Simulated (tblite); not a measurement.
C5H10 (charge +1 and doublet state).
Bonds: C1–C2, C2–C3, C3–C4, C3–C5. Hydrogens: H6, H7 on C1; H8 on C2; H9 on C3; H10, H11, H12 on C4; H13, H14, H15 on C5.

Computed with GFN2-xTB (tblite), gas phase: L-BFGS steps from a force-field or distance-geometry start until the largest atomic force falls under 0.01 eV/Å.

At the end of the run (lengths in Å): C1–C2 1.341, C3–C4 1.510, C4–H10 1.088, C2–C3 1.488, C3–H9 1.120, C3–C5 1.513, C5–H13 1.093, C2–C3–C5 115.0°, C2–C3–C4 117.0°, C1–C2–C3 126.1°, C4–C3–C5 114.3°, C1–C2–C3–C4 27°, H10–C4–C3–C2 -51°, H8–C2–C1–H6 -167°.

Task: These geometries were met on the way; a selection of coordinates is given. Order them by energy above the end point, lowest first.
A. C1–C2 1.338, C3–C4 1.522, C4–H10 1.088, C2–C3 1.485, C3–H9 1.105, C3–C5 1.511, C5–H13 1.092, C2–C3–C5 115.8°, C2–C3–C4 110.4°, C1–C2–C3 130.6°, C4–C3–C5 115.2°, C1–C2–C3–C4 60°, H10–C4–C3–C2 -108°, H8–C2–C1–H6 -168°
B. C1–C2 1.486, C3–C4 1.526, C4–H10 1.124, C2–C3 1.485, C3–H9 1.095, C3–C5 1.537, C5–H13 1.114, C2–C3–C5 105.3°, C2–C3–C4 111.4°, C1–C2–C3 119.7°, C4–C3–C5 108.0°, C1–C2–C3–C4 62°, H10–C4–C3–C2 -119°, H8–C2–C1–H6 -100°
C. C1–C2 1.352, C3–C4 1.554, C4–H10 1.092, C2–C3 1.511, C3–H9 1.114, C3–C5 1.537, C5–H13 1.103, C2–C3–C5 112.3°, C2–C3–C4 111.0°, C1–C2–C3 131.3°, C4–C3–C5 112.6°, C1–C2–C3–C4 60°, H10–C4–C3–C2 -111°, H8–C2–C1–H6 -155°
D. C1–C2 1.341, C3–C4 1.528, C4–H10 1.090, C2–C3 1.487, C3–H9 1.115, C3–C5 1.511, C5–H13 1.095, C2–C3–C5 114.9°, C2–C3–C4 116.8°, C1–C2–C3 125.0°, C4–C3–C5 115.3°, C1–C2–C3–C4 57°, H10–C4–C3–C2 -108°, H8–C2–C1–H6 -167°
E. C1–C2 1.340, C3–C4 1.566, C4–H10 1.077, C2–C3 1.459, C3–H9 1.109, C3–C5 1.505, C5–H13 1.069, C2–C3–C5 112.5°, C2–C3–C4 110.7°, C1–C2–C3 131.6°, C4–C3–C5 110.2°, C1–C2–C3–C4 56°, H10–C4–C3–C2 -113°, H8–C2–C1–H6 -121°

Result: D (0.204 eV), A (0.331 eV), C (0.546 eV), E (0.906 eV), B (1.718 eV).

| step | E above end (eV) | rms distance from the end, all atoms (Å) | largest force (eV/Å) | rms shift of all bonds from the end (Å) |
| --- | --- | --- | --- | --- |
| 33 | 0.204 | 0.506 | 0.188 | 0.006 |
| 14 | 0.331 | 0.571 | 0.352 | 0.006 |
| 8 | 0.546 | 0.603 | 0.793 | 0.017 |
| 3 | 0.906 | 0.626 | 0.920 | 0.020 |
| 0 | 1.718 | 0.647 | 4.516 | 0.042 |

Rows stand in the order of the answer.

Time and hardware: the GFN2-xTB geometry optimisation behind this (15 atoms in its input) took 0.46 s (wall time) on one thread of Arm Neoverse V2, with a peak memory of 0.18 GiB. The host was shared, so the time is rough.
